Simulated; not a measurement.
Program: an electronic-structure code.

Input:

```yaml
crystal:
  periodic: [false, false, false]
  atoms:
    - { symbol: H, position_ang: [0.297967, 0.275322, -0.671088] }
    - { symbol: C, position_ang: [0.698718, -0.501218, -0.008919] }
    - { symbol: Cl, position_ang: [0.566639, -2.067629, -0.801126] }
    - { symbol: Cl, position_ang: [-0.245273, -0.403182, 1.500558] }
    - { symbol: O, position_ang: [-1.511053, 1.769674, -0.547783] }
    - { symbol: H, position_ang: [1.748806, -0.321667, 0.245927] }
    - { symbol: H, position_ang: [-1.555804, 1.2487, 0.282431] }
magnetization:
  spin_polarized: true
  initial_magnetization: 1
basis:
  gaussian: { orbitals: def2-SVP }
hamiltonian:
  xc: pbe0
  dispersion: d4
neb:
  order_check: false
  images: 5
  f_tol: 0.05
  max_iterations: 8
  final_atoms:
    - { symbol: H, position_ang: [-1.24241146, 1.45623283, -1.07046937] }
    - { symbol: C, position_ang: [0.5690517, -1.11297909, 0.09196614] }
    - { symbol: Cl, position_ang: [1.85066691, -2.22640932, 0.10846909] }
    - { symbol: Cl, position_ang: [-0.50775723, -1.07010057, 1.42502159] }
    - { symbol: O, position_ang: [-0.52410028, 1.71702259, -0.48328686] }
    - { symbol: H, position_ang: [0.67687503, -0.16958308, -0.45197493] }
    - { symbol: H, position_ang: [-0.82232467, 1.40581665, 0.38027434] }
  initial_path: idpp
  relax_end_points: true
```

Launched with:

```bash
$ dft run input.yaml --threads 2 --pin off --max-ram 3072MiB --backend cpu --events-out ev --progress --plain --runs-dir out
```

**Question.** What does the program answer?

**Answer.** The program refused the input.

```
Error: invalid value for `basis.gaussian`: such a run doesn't read neb.relax_end_points; remove what it names
```

Timing: the PBE0-D4/def2-SVP path search behind this (7 atoms in its input) lasted 0.04 s of wall time on 2 threads of AMD EPYC 7B13 (Zen 3). The host was shared, and the program was a development build.
